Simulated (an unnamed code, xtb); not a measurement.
## Redistribution: C3H7F + C3H4O → C3H7FO + C3H4

Species: C3H7F (2-fluoropropane) `CC(C)F`, singlet; C3H4O (propargyl alcohol) `C#CCO`, singlet; C3H7FO `CC(C)(O)F`, singlet; C3H4 (propyne) `C#CC`, singlet. The partners trade H for OH; both sit on C, so the bond types are kept.

Shapes, held fixed at every level: PBE0-D4/def2-TZVP. Flexible molecules stand in one conformer, not always the lowest. Programs: unnamed code, xtb 6.7.1. The zero-point and thermal change to 298 K, harmonic and unscaled (PBE0-D4/def2-TZVP), is -3.2 kJ/mol.

Question: Estimate ΔH(298 K) of this reaction.

Answer: The highest level, CCSD(T)/CBS estimate, gives ΔH(298 K) = -71.2 kJ/mol; the levels span -78.6 to -55.7. The column of differences is taken from that level and isn't an error. No measured value is set beside it here. The CBS estimate extrapolates MP2 from def2-TZVPP and def2-QZVPP and adds CCSD(T) − MP2 in the triple-zeta set, cores frozen.

```csv
level,kind,ΔH(298 K) (kJ/mol),less CCSD(T)/CBS estimate
GFN2-xTB,semi-empirical,-55.7,+15.5
HF/def2-TZVPP,Hartree–Fock,-67.5,+3.7
PBE-D4/def2-TZVPP,GGA,-69.0,+2.2
r2SCAN-D4/def2-TZVPP,meta-GGA,-76.0,-4.8
r2SCAN0-D4/def2-TZVPP,global hybrid,-76.1,-4.9
B2PLYP/def2-TZVPP,double hybrid,-68.7,+2.5
CCSD/def2-SVP,coupled cluster or CI,-78.6,-7.4
CCSD(T)/def2-TZVPP,coupled cluster or CI,-70.9,+0.3
CCSD(T)/CBS estimate,coupled cluster or CI,-71.2,0.0
```

The unnamed code was a development build.
